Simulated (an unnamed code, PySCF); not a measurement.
Dimer: HCl (SMILES Cl) (first 2 atoms) with H2S (SMILES S); geometry from B3LYP-D3(BJ)/def2-TZVP, rigid monomers moved along the line of their centres of mass till H2···S3 is 4.30 Å.
(charge 0, multiplicity 1):
```
atom    x (Å)    y (Å)    z (Å)
----  -------  -------  -------
Cl    -0.2347   0.3158  -0.7019
H     -0.5117   0.4862   0.5567
S     -1.2352   0.7445   4.7852
H      0.0588   0.5099   5.0595
H     -1.5497  -0.5600   4.8483
```

Interaction energies are E(AB) − E(A) − E(B) at the monomers' geometry in the complex; basis-set methods are counterpoise corrected.

Correlated levels freeze the cores. CBS(a, b) extrapolates the correlation energy as X⁻³ and adds the Hartree–Fock energy of set b.

The values were computed with the unnamed code with Gaussian orbitals; PySCF for the dispersion terms.

PBE/def2-TZVPPD gives -28.7 meV for the interaction energy.

Where do these levels fall relative to PBE: PBE-D3(BJ)/def2-TZVPPD, r2SCAN/def2-TZVPPD, B3LYP/def2-TZVPPD, wB97M-V/def2-TZVPPD, MP2/CBS(aug-cc-pV(T+d)Z, aug-cc-pV(Q+d)Z), MP2/CBS(aug-cc-pV(T+d)Z, aug-cc-pV(Q+d)Z) + ΔCCSD(T)/aug-cc-pV(T+d)Z.

PBE-D3(BJ)/def2-TZVPPD -5.4; r2SCAN/def2-TZVPPD 1.9; B3LYP/def2-TZVPPD 6.5; wB97M-V/def2-TZVPPD -1.2; MP2/CBS(aug-cc-pV(T+d)Z, aug-cc-pV(Q+d)Z) -3.0; MP2/CBS(aug-cc-pV(T+d)Z, aug-cc-pV(Q+d)Z) + ΔCCSD(T)/aug-cc-pV(T+d)Z -1.1 meV. 2 of 6 lie above PBE; the widest gap is to B3LYP/def2-TZVPPD.
